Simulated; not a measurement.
Program: an electronic-structure code. Geometries: PBE0-D4/def2-TZVP. ΔE: electronic, gas phase. CCSD(T)/CBS adds triple-zeta CCSD(T) − MP2 to the extrapolated MP2 energy (def2 sets, frozen cores). This one scheme is used for every species. DFT in def2-TZVPP. One conformer a species, not always the lowest.

Consider the substitution at a C–C bond: `CC(C)C(N)=O` + CH₃SH → `CSC(C)C` + `NC=O`.

CCSD(T)/CBS gives +5.9 kcal/mol.

Question: Another level gave +7.4 kcal/mol. Which?
A. PBE/def2-TZVPP
B. HF/def2-TZVPP
C. BHLYP/def2-TZVPP
D. B2PLYP/def2-TZVPP

Answer: C. BHLYP 7.4, B2PLYP 6.0, PBE 5.0, HF/def2-TZVPP 8.7 kcal/mol.

Largest T1 diagnostic among the species: 0.016.

Leaving LDA and LC-ωPBE aside and taking each functional with its dispersion term where it has one, the values, not all of them listed here, spread over 2.6 kcal/mol, from revPBE-D4 to CAM-B3LYP-D4. LDA lies +0.9 kcal/mol from PBE without D4. The D4 term adds −0.8 kcal/mol with B3LYP and −0.4 kcal/mol with PBE0; it sums over pairs of atoms, weighted by their polarisabilities, and B3LYP, whose exchange is more repulsive, gets the larger term.

B3LYP here is the variant with VWN-RPA as its local correlation; programs differ in this.

CCSD(T)/CBS has its own doubt, a few kJ/mol and more with outer-core shells, so smaller differences from it don't rank the levels.

Wall-clock times of runs on species here: PBE0-D4/def2-TZVP vibrational analysis (4 runs), 7 s to 4.4 min each. They ran on 2 to 4 threads of various AMD EPYC, Arm Neoverse and Intel Xeon processors, plus one NVIDIA H100 GPU for one of the runs. Shared hosts and GPUs; development build.
